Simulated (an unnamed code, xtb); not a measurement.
# Ranking isomers of C4H7O−

8 gas-phase structures of C4H7O−, from a drawn sample of its isomers (lower ones may exist). Each was relaxed with GFN2-xTB; where two conformers were screened, the lower at r2SCAN-D4/def2-SVPD is listed:

A. `C[C@@H]1C[C@H]1[O-]`, a singlet
B. `C/C=C(/C)[O-]`, a singlet
C. `C=C([O-])CC`, a singlet
D. `C=CCC[O-]`, a singlet
E. `C[C@@H]1C[C@@H]1[O-]`, a singlet
F. `C=C[C@H](C)[O-]`, a singlet
G. `C/C=C\C[O-]`, a singlet
H. `CC1([O-])CC1`, a singlet

Which do you expect lowest at r2SCAN-D4/def2-SVPD, and how would the others follow?

Calculated order at r2SCAN-D4/def2-SVPD: B (0.0), C (6.5), F (104.8), H (107.2), E (112.2), A (114.2), D (116.0), G (124.3) kJ/mol. Less than 1 kcal/mol parts F and H; E and A; A and D, so the order within those pairs means little.

Energies above the lowest of each column, in kJ/mol; the last columns are at PBE-D3(BJ)/def2-SVPD geometries and were run for some of them only (a dash: not run or not comparable):

```
structure  GFN2-xTB  HF/STO-3G  r2SCAN-D4/def2-SVPD  PBE-D3(BJ)/def2-SVPD  CCSD(T)/def2-SVPD + ΔMP2/def2-TZVPPD
        B       0.0        0.0                  0.0                   0.0                                   1.7
        C       7.7       16.4                  6.5                   5.0                                   0.0
        F     103.7      204.2                104.8                  98.8                                  93.9
        H      54.7      125.6                107.2                     –                                     –
        E      56.0      127.5                112.2                     –                                     –
        A      54.9      128.3                114.2                     –                                     –
        D      96.1      218.0                116.0                     –                                     –
        G     111.2      218.7                124.3                     –                                     –
```

CCSD(T)/def2-SVPD + ΔMP2/def2-TZVPPD has B and C within 1 kcal/mol of each other at the bottom, and every level picks one of them. CCSD(T)/def2-SVPD + ΔMP2/def2-TZVPPD orders those it was run on as C (0.0), B (1.7), F (93.9) kJ/mol. Less than 1 kcal/mol parts C and B, so the order within that pair means little. Some further structures that were screened fall inside this span and aren't listed. Flexible structures stand in one conformer each, not always the lowest. Frequencies (GFN2-xTB) were run for B, C, F alone. ΔMP2 is the change of the MP2 energy from the smaller to the larger basis.

Over these structures GFN2-xTB departs from r2SCAN-D4/def2-SVPD by 23.2 kJ/mol on average once a common shift is removed. The r2SCAN-D4/def2-SVPD energy: about 1.7 s on a shared host (unnamed code).

Hardware used for the timed runs behind this: 4 threads of Arm Neoverse V1. The machines were shared, and the unnamed code was a development build.
